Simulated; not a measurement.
`CC(F)=C(F)F` → `FC=C(F)F` + `[CH2]` (triplet) at 400 K and 1 bar (formal loss of a carbene).

Computed with an electronic-structure code on PBE0-D4/def2-TZVP structures; ΔE is electronic, products minus reactants. CBS: MP2 limit from def2 TZ/QZ plus the TZ coupled-cluster correction, frozen cores. This one scheme is used for every species. Triplets are unrestricted, without spin–orbit coupling.

| species | CCSD(T)/CBS energy (Eh) | H − E (kJ/mol) | S (J/(mol·K)) |
| --- | --- | --- | --- |
| `CC(F)=C(F)F` | -415.28897 | 179.4 | 352.4 |
| `FC=C(F)F` | -376.01861 | 99.6 | 313.2 |
| `[CH2]` (triplet) | -39.09499 | 59.0 | 205.7 |

H − E and S are ideal-gas, rigid-rotor, harmonic terms from PBE0-D4/def2-TZVP, with the whole ground term of open shells counted as degenerate. 1 Eh = 2625.50 kJ/mol, R = 8.31446 J/(mol·K).

Question: By hand: ΔE, ΔH, ΔS and ΔG.

Answer: ΔE = (-376.01861) + (-39.09499) − (-415.28897) = 0.17537 Eh = 460.4 kJ/mol. Δ(H − E) = 99.6 + 59.0 − 179.4 = -20.8, so ΔH = 439.6 kJ/mol. ΔS = 313.2 + 205.7 − 352.4 = 166.5 J/(mol·K). ΔG = 439.6 − 400 × (166.5)/1000 = 373.0 kJ/mol.

Question: By hand: the equilibrium constant, and the temperature at which ΔG would vanish if ΔH and ΔS stayed fixed.

Answer: log₁₀ K = −ΔG/(RT ln 10) = -48.7. ΔG = 0 at ΔH/ΔS = 2640 K, far beyond where these terms or the molecules hold.

The number of gas molecules changes by +1, which sets the sign of ΔS. A doubt of 5 kJ/mol in ΔE shifts log₁₀ K by 0.7 here. A triplet takes part, so the spin changes. These are equilibria of isolated gas molecules and say nothing of rates. Largest T1 diagnostic: 0.013 (customary marks: 0.02 for closed shells, 0.045 for open ones).

Wall-clock times of runs on species here (3 to 9 atoms): PBE0-D4/def2-TZVP relaxation (3 runs), 2.4 to 18 s each; PBE0-D4/def2-TZVP vibrational analysis (3 runs), 1.9 s to 1.9 min each. They ran on 2 to 4 threads of AMD EPYC 7R13 or Arm Neoverse V1 (where recorded). Some hosts were shared with other jobs. The program was a development build.
